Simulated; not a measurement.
Someone meant to run PBE0/STO-3G run with an electronic-structure code on C₂H₆O, triplet, at the geometry of the source list (a higher spin typed on purpose: for a closed-shell molecule this is an excited state).

Here is a job for the program.
Input:
```yaml
crystal:
  periodic: [false, false, false]
  atoms:
    - {symbol: C, position: [-0.86930000, 0.22680000, 0.20460000]}
    - {symbol: C, position_ang: [0.39090000, -0.35480000, -0.42720000]}
    - {symbol: O, position_ang: [1.55550000, 0.35850000, -0.07850000]}
    - {symbol: H, position_ang: [-1.74190000, -0.32460000, -0.13350000]}
    - {symbol: H, position_ang: [-0.98010000, 1.27070000, -0.07670000]}
    - {symbol: H, position_ang: [-0.81650000, 0.16210000, 1.29060000]}
    - {symbol: H, position_ang: [0.49360000, -1.41380000, -0.14560000]}
    - {symbol: H, position_ang: [0.33390000, -0.29170000, -1.51610000]}
    - {symbol: H, position_ang: [1.63380000, 0.36670000, 0.88230000]}
basis:
  gaussian:
    orbitals: STO-3G
hamiltonian:
  xc: pbe0
magnetization: {spin_polarized: true, initial_magnetization: 2}
```

The log (banner, timings and long lists left out):

```
Error: invalid value for `crystal.atoms`: an atom of a molecule in open space has symbol and position_ang alone
```

What went wrong, and how is it mended?

position was typed without its unit. The program stops before any SCF cycle: `Error: invalid value for 'crystal.atoms': an atom of a molecule in open space has symbol and position_ang alone`. Mend: position_ang.
```diff
   atoms:
-    - {symbol: C, position: [-0.86930000, 0.22680000, 0.20460000]}
+    - {symbol: C, position_ang: [-0.86930000, 0.22680000, 0.20460000]}
```
The mended run converges to -152.50041 Eh.
